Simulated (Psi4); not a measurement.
Here is a job for Psi4.
```
memory 2 GB

molecule {
0 5
N    -0.00000000   -0.00000000   -1.17224503
N    -0.00000000   -0.00000000   -0.06654726
O     0.00000000    0.00000000    1.08394325
}

set {
  basis sto-3g
  reference uks
}

energy('tpss')
print_variables()
```

Problem. Predict the total energy from Psi4 with TPSS/STO-3G.

Solution. -181.7284 Eh

Problem. Estimate the <S^2> that TPSS/STO-3G returns for this input.

Solution. 6.005

Problem. What dipole moment does TPSS/STO-3G give?

Solution. 1.84 D

Problem. Predict the number of basis functions from TPSS/STO-3G.

Solution. 15

These values belong to the state on which the SCF converged, which isn't shown to be the lowest.
